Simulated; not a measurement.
Spinel CdIn2S4, treated with HSE06 (plane waves, PAW).

The run printed, among other lines:

```
WARN output.stress: scf.exx.energy_threshold = 1e-6 eV is looser than the 1.4e-7 eV advised for a stress under a hybrid functional (1e-8 eV for each atom of …
Crystal: 14 atoms, lattice volume = 324.394 Å³
Basis set: ecut = 460 eV, 7343 PW (Γ), exchange–correlation on 108×108×108 points (8 copies of the dense FFT grid, shifted against one another)
Bands: 84, of which v1, the nominal top of the filled ones, is band 70 counted from 1 (69 counted from 0)
Symmetry: 48 space group operations
Space group: Fd-3m (ITA 227), of the structure as read, at distance tolerance 6.9e-5 Å
k-points: 8 of 64
SCF iter   1: F=—  HF=-46125.264571 eV  |F-HF|=—  |Δ(HF+E_count)|=         —  Δρ=1.34e-3  dr2=6.93e-3
SCF iter   2: F=—  HF=-46125.265189 eV  |F-HF|=—  |Δ(HF+E_count)|=   6.18e-4  Δρ=3.55e-4  dr2=6.67e-4
  ...
Crystal: 14 atoms, lattice volume = 324.394 Å³
Initial density: handed on by an earlier stage of this run
Crystal: 14 atoms, lattice volume = 324.394 Å³
SCF iter   5: F=—  HF=-46153.589123 eV  |F-HF|=—  |Δ(HF+E_count)|=   1.54e-8  Δρ=9.83e-7  dr2=5.01e-9
SCF iter   6: F=-46153.589123 eV  HF=-46153.589123 eV  |F-HF|=5.82e-11  |Δ(HF+E_count)|=   1.59e-9  Δρ=2.34e-7  dr2=1.56e-10
SCF 3 converged in 6 iterations: F = -46153.589123 eV  dr2 = 1.56e-10
Free energy (F): -46153.589124 eV
Internal energy: -46153.589124 eV  (E = F + TS)
E sigma→0 (E₀):  -46153.589124 eV
Fermi energy:    7.141654 eV
--- Forces (eV/Å), atoms counted from 1 ---
  atom   1  Cd     0.00000000    -0.00000000    -0.00000000
  atom   2  Cd    -0.00000000     0.00000000     0.00000000
  atom   3  In     0.00000000     0.00000000     0.00000000
  atom   4  In     0.00000000    -0.00000000     0.00000000
  atom   5  In     0.00000000    -0.00000000     0.00000000
  atom   6  In     0.00000000    -0.00000000     0.00000000
  atom   7  S      0.00363433    -0.00363433     0.00363433
  atom   8  S      0.00363433    -0.00363433    -0.00363433
  atom   9  S      0.00363433     0.00363433    -0.00363433
  atom  10  S     -0.00363433     0.00363433    -0.00363433
  atom  11  S     -0.00363433    -0.00363433    -0.00363433
  atom  12  S      0.00363433     0.00363433     0.00363433
  atom  13  S     -0.00363433     0.00363433     0.00363433
  atom  14  S     -0.00363433    -0.00363433     0.00363433
--- Stress (GPa, compression-positive) ---
        0.004375      -0.000000       0.000000
        0.000000       0.004375      -0.000000
        0.000000      -0.000000       0.004375
  P = ⅓ Tr σ = 0.0044 GPa (0.044 kbar)
```

Task: Write an input file that could have produced this run (the log leaves some choices open).

Result: This is not unique; one that fits is 
Input:
```yaml
crystal:
  lattice:
    - [0.0, 5.4535720577, 5.4535720577]
    - [5.4535720577, 0.0, 5.4535720577]
    - [5.4535720577, 5.4535720577, 0.0]
  atoms:
    - { symbol: Cd, position: [0.0, 0.0, 0.0] }
    - { symbol: Cd, position: [0.25, 0.25, 0.25] }
    - { symbol: In, position: [0.625, 0.125, 0.625] }
    - { symbol: In, position: [0.125, 0.625, 0.625] }
    - { symbol: In, position: [0.625, 0.625, 0.125] }
    - { symbol: In, position: [0.625, 0.625, 0.625] }
    - { symbol: S, position: [0.3849046509, 0.8452860474, 0.3849046509] }
    - { symbol: S, position: [0.4047139526, 0.8650953491, 0.8650953491] }
    - { symbol: S, position: [0.3849046509, 0.3849046509, 0.8452860474] }
    - { symbol: S, position: [0.8650953491, 0.4047139526, 0.8650953491] }
    - { symbol: S, position: [0.3849046509, 0.3849046509, 0.3849046509] }
    - { symbol: S, position: [0.8650953491, 0.8650953491, 0.8650953491] }
    - { symbol: S, position: [0.8452860474, 0.3849046509, 0.3849046509] }
    - { symbol: S, position: [0.8650953491, 0.8650953491, 0.4047139526] }
basis:
  ecutwfc: 460
  ecutrho_ratio: 4
  xc_grid: 2
kpoints:
  mp_grid: { grid: [4, 4, 4] }
  band_path: { path: [[0, 0, 0], [0.0, 0.291667, -0.291667]], npoints: 1 }
hamiltonian:
  xc: hse06
  dispersion: none
  pseudopotentials: { kind: paw }
scf:
  occupations: { method: fermi_dirac, width: 0.01 }
  convergence: { dr2_threshold: 0.0000000014 }
output:
  forces: true
  stress: true
  eigenvalues: true
  write_bands: true
```

The PAW data were made under PBE.

The program is an electronic-structure code.
